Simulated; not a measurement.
What does this script print? It uses the Python package of the program (0.2.0).

`run_conformers.py`:
```python
"""Rank force-field conformers of C4H8O by single points."""

import dft as az
from rdkit import Chem
from rdkit.Chem import AllChem


def main() -> None:
    rd = Chem.AddHs(Chem.MolFromSmiles("C/C=C/OC"))
    ids = list(AllChem.EmbedMultipleConfs(rd, numConfs=20, randomSeed=46, pruneRmsThresh=0.4))
    field = [energy for _, energy in AllChem.MMFFOptimizeMoleculeConfs(rd)]
    distinct = {round(e, 2): i for i, e in zip(ids, field)}
    chosen = sorted(distinct.items())[:3]
    found = []
    for force_field, index in chosen:
        geometry = az.Crystal.molecule()
        for atom, xyz in zip(rd.GetAtoms(), rd.GetConformer(index).GetPositions()):
            geometry = geometry.atom(atom.GetSymbol(), xyz.round(5).tolist())
        base = geometry.calculation().basis(gaussian="def2-SVP").functional("B3LYP", dispersion="d3bj")
        found.append(base.run(threads=1).report["free_energy_ev"])
    print("conformer   MMFF (kcal/mol)   this level (kcal/mol)")
    for (force_field, index), e in zip(chosen, found):
        print(f"{index:9d} {force_field - chosen[0][0]:17.2f} {23.060548 * (e - min(found)):17.3f}")


if __name__ == "__main__":
    main()
```

Output of `python run_conformers.py`:
```text
conformer   MMFF (kcal/mol)   this level (kcal/mol)
        0              0.00             0.000
        1              2.14             2.552
```

Reading the output:
- The conformers keep their force-field geometries.
- b3lyp holds the VWN-RPA fit, as in Gaussian; the form of ORCA and Turbomole is b3lyp5.
- Wall time of the script: 7.1 s on 1 thread of Arm Neoverse V1 (shared host), peak memory 0.31 GiB.
